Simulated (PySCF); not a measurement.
# doublet HNO−: levels of theory compared

Aim: a comparison of 6 runs (UHF/3-21G, U-r2SCAN/def2-TZVPPD, UM06-2X/def2-TZVPPD, UPBE/def2-TZVPPD, USVWN5/def2-TZVPPD, UTPSS/def2-TZVPPD) of doublet HNO−. 

The calculation is run with PySCF 2.14.0.

5 further runs of the same task are left out: 5 set aside as unsound or not needed. Runs told in other sessions of the task aren't counted.

## 1. The system as given

HNO− has 3 atoms, charge -1, and is taken as a doublet. As SMILES of the parent species, `N=O`. Geometry: relaxed at GFN2-xTB. That shape belongs to the parent species and isn't relaxed for this state.

Bond lengths: N1–O2 1.201 Å, N1–H3 1.062 Å. Angles: O2–N1–H3 112.4°.

## 2. The energy at UHF/3-21G (run 1)

The input, job.py:

```python
from pyscf import gto

molecule = gto.M(
    atom='''
N       -0.275940       0.297220      -0.114780
O        0.768580       0.418030       0.466150
H       -0.492640      -0.715240      -0.351380
''',
    charge=-1,
    max_memory=1860,
    basis='3-21g',
    spin=1,
    verbose=3,
)

calc0 = molecule.UHF()
calc0.conv_tol = 1e-10
calc0.kernel()
if not calc0.converged:
    calc0 = calc0.newton().run(calc0.mo_coeff, calc0.mo_occ)

e_final = calc0.e_tot
print('E = %.10f Eh' % e_final)
```

The run is started by

```
$ OMP_NUM_THREADS=1 python job.py
```

What it wrote:

```text
converged SCF energy = -128.979466398096  <S^2> = 0.75941488  2S+1 = 2.0093928
E = -128.9794663981 Eh
```

Run time: 0.83 s. Hardware: 1 thread of Arm Neoverse V1, shared host; peak memory 0.12 GiB.

## 3. The energy at U-r2SCAN/def2-TZVPPD (run 2)

The input, mol.xyz:

```xyz
3
HNO
N     -0.275940     0.297220    -0.114780
O      0.768580     0.418030     0.466150
H     -0.492640    -0.715240    -0.351380
```

The input, calc.py:

```python
from pyscf import gto, dft

system = gto.Mole()
system.atom = 'mol.xyz'
system.verbose = 3
system.charge = -1
system.max_memory = 1860
system.basis = 'def2-tzvppd'
system.spin = 1
system.build()

ks = dft.UKS(system)
ks.xc = 'r2scan'
ks.grids.level = 5
ks.conv_tol = 1e-10
ks.kernel()
if not ks.converged:
    ks = ks.newton().run(ks.mo_coeff, ks.mo_occ)

e_tot = ks.e_tot
print('E = %.10f Eh' % e_tot)
```

The run is started by

```
$ OMP_NUM_THREADS=1 python calc.py
```

What it wrote:

```text
WARN: HOMO -0.165079048274272 >= LUMO -0.165079048274265

converged SCF energy = -130.465120126351  <S^2> = 0.75726002  2S+1 = 2.0072469
E = -130.4651201264 Eh
```

Run time: 39 s. Hardware: 1 thread of Arm Neoverse V1, shared host; peak memory 0.52 GiB.

## 4. The energy at UM06-2X/def2-TZVPPD (run 3)

The input, calc.py:

```python
from pyscf import gto, dft

molecule = gto.M(
    atom='''
N     -0.521451     0.561664    -0.216903
O      1.452406     0.789962     0.880896
H     -0.930955    -1.351608    -0.664012
''',
    max_memory=1860,
    verbose=4,
    charge=-1,
    basis='def2-tzvppd',
    unit='bohr',
    spin=1,
)

myscf = dft.UKS(molecule, xc='m06-2x')
myscf.conv_tol = 1e-10
myscf.grids.level = 5
myscf.kernel()
if not myscf.converged:
    myscf = myscf.newton().run(myscf.mo_coeff, myscf.mo_occ)

etot = myscf.e_tot
print(f'total energy: {etot:.8f} hartree')
```

The run is started by

```
$ OMP_NUM_THREADS=1 python calc.py
```

What it wrote:

```text
PySCF version 2.14.0

[INPUT] num. atoms = 3
[INPUT] num. electrons = 17
[INPUT] charge = -1
[INPUT] spin (= nelec alpha-beta = 2S) = 1
[INPUT] symmetry False subgroup None
[INPUT] Mole.unit = bohr
[INPUT] Symbol           X                Y                Z      unit          X                Y                Z       unit  Magmom
[INPUT]  1 N     -0.275939985811   0.297219788994  -0.114780124580 AA   -0.521451000000   0.561664000000  -0.216903000000 Bohr   0.0
[INPUT]  2 O      0.768580156203   0.418029887893   0.466150088391 AA    1.452406000000   0.789962000000   0.880896000000 Bohr   0.0
[INPUT]  3 H     -0.492640170392  -0.715240151697  -0.351380018177 AA   -0.930955000000  -1.351608000000  -0.664012000000 Bohr   0.0

[... 42 lines left out ...]
WARN: HOMO -0.140854584427785 >= LUMO -0.140854584427807
[... 50 lines left out ...]
converged SCF energy = -130.474641878529  <S^2> = 0.7568269  2S+1 = 2.0068153
total energy: -130.47464188 hartree
```

Run time: 36 s. Hardware: 1 thread of Arm Neoverse V1, shared host; peak memory 0.52 GiB.

Runs 4 to 5 aren't shown in full; the table further down has their settings and results.

## 5. The energy at UTPSS/def2-TZVPPD (run 6)

The input, calc.py:

```python
from pyscf import gto, dft

mol = gto.M(
    atom='''
N     -0.521451     0.561664    -0.216903
O      1.452406     0.789962     0.880896
H     -0.930955    -1.351608    -0.664012
''',
    charge=-1,
    max_memory=1860,
    basis='def2-tzvppd',
    spin=1,
    unit='bohr',
    verbose=3,
)

mf = dft.UKS(mol)
mf.xc = 'tpss'
mf.grids.level = 5
mf.conv_tol = 1e-10
mf.kernel()
if not mf.converged:
    mf = mf.newton().run(mf.mo_coeff, mf.mo_occ)

energy = mf.e_tot
print('E(%s) = %.9f' % ('TPSS', energy))
```

The run is started by

```
$ OMP_NUM_THREADS=1 python calc.py
```

What it wrote:

```text
WARN: HOMO -0.164565431732257 >= LUMO -0.164565431732278

converged SCF energy = -130.548715808391  <S^2> = 0.7538118  2S+1 = 2.0038082
E(TPSS) = -130.548715808
```

Wall time 38 s (1 thread of Arm Neoverse V1, shared host); peak memory 0.52 GiB.

## 6. All runs side by side

| run | level | integration grid | energy (Eh) | HOMO energy (eV) | LUMO energy (eV) | ⟨S²⟩ | wall time |
| --- | --- | --- | --- | --- | --- | --- | --- |
| 1 | UHF/3-21G | – | -128.979466 | 0.50 | 15.53 | 0.759 | 0.83 s |
| 2 | U-r2SCAN/def2-TZVPPD | 5 | -130.465120 | 3.75 | 5.71 | 0.757 | 39 s |
| 3 | UM06-2X/def2-TZVPPD | 5 | -130.474642 | 1.23 | 5.79 | 0.757 | 36 s |
| 4 | UPBE/def2-TZVPPD | 5 | -130.398695 | 4.07 | 5.12 | 0.753 | 14 s |
| 5 | USVWN5/def2-TZVPPD | 5 | -129.559709 | 3.98 | 5.07 | 0.753 | 9.9 s |
| 6 | UTPSS/def2-TZVPPD | 5 | -130.548716 | 4.01 | 5.28 | 0.754 | 38 s |

## 7. What came out

| quantity | value |
| --- | --- |
| run 6: total energy | -130.54872 Eh |
| run 6: HOMO energy (highest over α and β) | 4.01 eV |
| run 6: LUMO energy (lowest over α and β) | 5.28 eV |
| run 6: ⟨S²⟩ | 0.754 |

**Reading.** Totals of different functionals can't be ranked against each other. In all runs the HOMO lies above zero, from self-interaction, a short basis or an electron that isn't bound. All runs together took 2.3 min, the longest 39 s.
